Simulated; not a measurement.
PBE against CCSD(T) for [fluoromethane]+. Each level is taken at its own relaxed geometries (where no basis is named, def2-TZVP; correlated levels with the program's default frozen cores; DFT functionals carry a dispersion term only where D3 is named; B3LYP without a tag has the VWN-RPA local term).

The structure compared is the lowest at CCSD(T) among those that both levels reach and that pass the checks made (modes over 15 cm⁻¹, clear bonding, no singlet with degenerate open orbitals and, where defined, T1 under 0.022 for singlets or 0.03 for open shells and <S²> within 0.1 of the pure value). Its geometry at PBE:

```xyz
5

C      0.0264     0.1246    -0.0452
F      1.2863    -0.1747    -0.1552
H     -0.4096    -0.3192     0.9541
H     -0.2665     1.1415    -0.3321
H     -0.6366    -0.7723    -0.4216
```
Charge +1, spin multiplicity 2.

```
quantity                                              B3LYP/6-31G*  LDA/6-31G*    PBE  r2SCAN  B3LYP (VWN5)   PBE0  CCSD(T)
----------------------------------------------------  ------------  ----------  -----  ------  ------------  -----  -------
shortest C–H bond of the doublet (Å)                         1.090       1.104  1.096   1.088         1.088  1.089        ?
longest C–H bond of the doublet (Å)                          1.164       1.176  1.177   1.172         1.172  1.173        ?
mean F–C bond of the doublet (Å)                             1.302       1.295  1.300   1.287         1.287  1.276        ?
highest mode of the doublet (cm⁻¹)                            3227        3115   3112    3185          3181   3200        ?
harmonic zero-point energy of the doublet (kcal/mol)         20.78       20.47  20.17   20.57         20.59  20.85        ?
```

### Question
Estimate the withheld CCSD(T) values from the levels shown.

### Answer

- shortest C–H bond of the doublet (Å), CCSD(T): 1.089
- longest C–H bond of the doublet (Å), CCSD(T): 1.177
- mean F–C bond of the doublet (Å), CCSD(T): 1.281
- highest mode of the doublet (cm⁻¹), CCSD(T): 3200
- harmonic zero-point energy of the doublet (kcal/mol), CCSD(T): 20.78

PBE − CCSD(T): shortest C–H bond of the doublet (Å) +0.008; longest C–H bond of the doublet (Å) 0.000; mean F–C bond of the doublet (Å) +0.019; highest mode of the doublet (cm⁻¹) -88; harmonic zero-point energy of the doublet (kcal/mol) -0.61.

Open shells are unrestricted. CCSD(T) started from a stationary point reached with PBE0/def2-TZVP. Only some starts were tried; other isomers or loose complexes may lie lower. Multiplicity 4 is left out (unconverged or unlike at the two levels, or too high above the lowest end found). Modes are matched by rank, not by symmetry. The multiplicity alone is fixed; the levels may sit in different spatial states. 

CCSD(T) is a level with limits of its own, so these are differences from it and not errors. Differences are taken before rounding.
Like structures have the same bonds, angles within 12° and torsions within 30°; open shells and d-metal species must also agree within 0.045 Å and 12 % in the top mode, and such a diatomic may not be both longer by over 0.015 Å and stiffer by over 3 % at one level, to screen out the grossest mismatches of electronic state.
Bonds are judged by distance (1.2 times the sum of covalent radii, 1.32 for bridging hydrogen, 1.5 where pieces are held stiffly; atoms across a flat four-ring of two O, N, S or halogen bridges, and doubly bridged s-block atoms, are not joined).
